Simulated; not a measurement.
in.yaml

```yaml
crystal:
  periodic: [false, false, false]
  atoms:
    - {symbol: N, position_ang: [0.000000, 0.000000, 0.000000]}
    - {symbol: H, position_ang: [0.000000, 0.000000, 1.038535]}
basis:
  gaussian: {orbitals: aug-cc-pVDZ}
magnetization: {spin_polarized: true, initial_magnetization: 0}
correlation: {method: ccsdt, electrons: all}
scf: {lower_state_search: off}
output: {forces: true}
```

```sh
$ dft run in.yaml --threads 1 --pin off --events-out ev --progress --plain --max-ram 2393MiB
```

The program prints:

```
these checks for a lower state are left out or cut short: starts, cluster_reference, orbital_swaps, neighbouring_geometries, increment
510 factors; integrals over basis functions are off by at most 1.1e-7 eV
mean field evaluation 1: about -1492.7435 eV, gradient 5.8e0 eV
mean field evaluation 2: about -1492.7435 eV, gradient 5.8e0 eV
mean field evaluation 4: about -1492.9699 eV, gradient 3.4e-1 eV
mean field evaluation 8: about -1492.9710 eV, gradient 5.8e-5 eV
mean field evaluation 16: about -1494.9742 eV, gradient 1.2e0 eV
mean field -1494.99208637 eV, -54.9399458322 hartree, gradient 2.1e-6 eV, S^2 1.010505; 2 other end points of the search recorded, 0 dependent functions left out
reference -1494.99208637 eV, -54.9399458322 hartree; 4, 4 occupied and 28, 28 virtual orbitals, 510 factors
second order -3.06043453 eV of doubles, -0.00000000 eV of singles
cycle   1  -3.49296682 eV  change   -4.3e-1 eV  update   5.1e-2
cycle   2  -3.71398399 eV  change   -2.2e-1 eV  update   2.9e-2
cycle   3  -3.78095542 eV  change   -6.7e-2 eV  update   2.4e-2
cycle   4  -3.81497042 eV  change   -3.4e-2 eV  update   2.3e-2
cycle   5  -3.87463301 eV  change   -6.0e-2 eV  update   2.2e-2
cycle   6  -4.14938952 eV  change   -2.7e-1 eV  update   2.2e-2
cycle   7  -4.49273815 eV  change   -3.4e-1 eV  update   1.7e-2
cycle   8  -4.47257127 eV  change    2.0e-2 eV  update   5.6e-3
cycle   9  -4.57050625 eV  change   -9.8e-2 eV  update   4.2e-3
cycle  10  -4.52067206 eV  change    5.0e-2 eV  update   1.9e-3
cycle  11  -4.54513048 eV  change   -2.4e-2 eV  update   1.1e-3
cycle  12  -4.53648447 eV  change    8.6e-3 eV  update   3.8e-4
cycle  13  -4.54135082 eV  change   -4.9e-3 eV  update   1.9e-4
cycle  14  -4.53921964 eV  change    2.1e-3 eV  update   1.1e-4
cycle  15  -4.53958956 eV  change   -3.7e-4 eV  update   3.0e-5
cycle  16  -4.53957422 eV  change    1.5e-5 eV  update   8.5e-6
cycle  17  -4.53957363 eV  change    5.9e-7 eV  update   3.8e-6
cycle  18  -4.53957523 eV  change   -1.6e-6 eV  update   1.9e-6
cycle  19  -4.53957345 eV  change    1.8e-6 eV  update   9.9e-7
cycle  20  -4.53957251 eV  change    9.4e-7 eV  update   3.8e-7
WARN: these amplitudes may be one of several solutions (largest doubles amplitude 0.62, level shift 0.00 eV)
the calculation of the forces begins
Total energy: -1499.53165888 eV, -55.1067720448 hartree
Atom 0 at     0.000000     0.000000     0.000000 Å, force    -0.000000     0.000000    -0.477029 eV/Å
Atom 1 at     0.000000     0.000000     1.038535 Å, force     0.000000    -0.000000     0.477029 eV/Å
Dipole moment:     0.000000     0.000000     0.314627 e Å
Checks for a lower state left out: starts, cluster_reference, orbital_swaps, neighbouring_geometries, increment
```

Forces (eV/Å):
```
N    0.000  0.000 -0.477
H    0.000  0.000  0.477
```

Ran on 1 thread of Arm Neoverse V1, shared host: 28 s wall, 0.39 GiB peak host memory.
